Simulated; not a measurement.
Reaction: SiN2H6 (SMILES N[SiH2]N) → SiNH4 (SMILES N[SiH2], doublet) + NH2 (SMILES [NH2], doublet) (the N-Si bond breaks)
Each species at its own B3LYP-D3(BJ)/def2-TZVP minimum, one conformer.

Total energies in hartree. Open shells are spin-unrestricted; no spin-orbit coupling. Correlated methods leave the cores frozen. No relativity.

| species | HF/cc-pV(T+d)Z | CCSD(T)/cc-pV(T+d)Z | HF/cc-pV(Q+d)Z | CCSD(T)/cc-pV(Q+d)Z | CCSD(T)/cc-pV(D+d)Z | CCSDT(Q)/cc-pV(D+d)Z |
|---|---|---|---|---|---|---|
| 1: SiN2H6 (SMILES N[SiH2]N) | -401.45021 | -402.06553 | -401.46386 | -402.11616 | -401.88806 | -401.88984 |
| 2: SiNH4 (SMILES N[SiH2], doublet) | -345.73111 | -346.09778 | -345.73979 | -346.12755 | -345.99424 | -345.99560 |
| 3: NH2 (SMILES [NH2], doublet) | -55.58579 | -55.79359 | -55.59045 | -55.81078 | -55.73272 | -55.73328 |

### Question
Work out the bond dissociation energy (electronic) in kcal/mol: take Hartree-Fock from cc-pV(Q+d)Z, extrapolate the CCSD(T) correlation energy as X^-3 (X = 3, 4), and add CCSDT(Q) - CCSD(T) in cc-pV(D+d)Z. 1 hartree = 627.51 kcal/mol.

### Answer

Species 1: correlation (64·(-0.65230) - 27·(-0.61532))/37 = -0.67929; step -0.00178; E1 = -401.46386 + (-0.67929) + (-0.00178) = -402.14493
Species 2: correlation (64·(-0.38776) - 27·(-0.36667))/37 = -0.40315; step -0.00136; E2 = -345.73979 + (-0.40315) + (-0.00136) = -346.14430
Species 3: correlation (64·(-0.22033) - 27·(-0.20780))/37 = -0.22947; step -0.00056; E3 = -55.59045 + (-0.22947) + (-0.00056) = -55.82048
-1·E1 +1·E2 +1·E3 = 0.18015 hartree = 113.0 kcal/mol.
